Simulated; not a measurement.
Results of r²SCAN (PAW) for rock-salt NbC.

A relaxed, unreconstructed slab of the (100) face has 12 atoms, two equal faces of 10.044 Å² each and an energy of -28897.5617 eV. A bulk cell of 4 atoms with the same orientation and in-plane k mesh has -9633.1494 eV. Energies are extrapolated to zero smearing.

Numerical settings: plane-wave cutoff 500 eV, 14×14×1 k mesh (along the axes of the cell as run), Fermi–Dirac smearing 0.05 eV, scalar-relativistic PAW data made under PBE.

Worked out: γ = (E_slab − N E_bulk per atom)/2A = [-28897.5617 − 12 × (-9633.1494/4)]/(2 × 10.044) = 0.0939 eV/Å². With 16.022 J/m² per eV/Å² this is 1.50 J/m², or 0.94 eV per surface cell and face.
